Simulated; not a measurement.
Equilibrium volume per atom (Å³/atom) of 20 elemental solids other than molecular ones, computed with PBEsol (PAW) and with r²SCAN (plane waves, PAW). The set holds measured phases with no doubt noted on the run or the magnetic state but for the caveats below. 56 more of the class have both values but aren't in it, for one of these reasons: built or high-temperature cells, doubts on the run or the magnetic state, unlike cells, values of zero, layered or molecular crystals. Solids without a value at one level (not run, failed, or a magnetic order lost), or held back for tests, aren't counted.

All rows, in order of the shift (worked out from unrounded values):

```tsv
solid	PBEsol	r²SCAN	shift (%)
hcp Mg	22.51	22.57	+0.3
α-phase Ga	19.06	19.19	+0.7
hcp Be	7.84	7.91	+0.9
hcp Os	13.89	14.02	+0.9
hcp Re	14.55	14.70	+1.0
hcp Ru	13.32	13.49	+1.3
hcp Tc	14.00	14.20	+1.4
hcp Zn	14.22	14.47	+1.7
hcp Co	10.37	10.64	+2.5
white tin (β-Sn)	26.88	27.59	+2.6
body-centred tetragonal In	25.55	26.26	+2.8
hcp Hf	21.61	22.35	+3.5
hcp Ti	16.73	17.31	+3.5
hcp Cd	21.02	21.99	+4.6
hcp Zr	22.46	23.50	+4.6
hcp Tl	28.61	30.14	+5.3
hcp Sc	23.65	24.92	+5.4
hcp Lu	27.48	29.01	+5.5
hcp Y	31.33	33.48	+6.9
double-hcp La	33.96	37.27	+9.8
```

The shift from PBEsol to r²SCAN has a median of +2.7 %, and eight in ten lie between +0.9 % and +5.7 %; r²SCAN is the larger in 20 of 20.

The program's runs of these crystals have no spin polarisation, but for hcp Co. A magnetic state wasn't tried for hcp Sc, hcp Ti, hcp Y with meta-GGA or hybrid levels, which favour moments.

Density-functional runs with spin start from parallel moments for hcp Co.

Spin–orbit coupling is left out, also for the solids with elements from indium on (body-centred tetragonal In, hcp Os, white tin (β-Sn), double-hcp La, hcp Tl, hcp Re, hcp Hf, hcp Lu); its size isn't shown.

The program's density-functional and Hartree–Fock values are scalar-relativistic unless marked +SOC, with PAW data made under PBE.
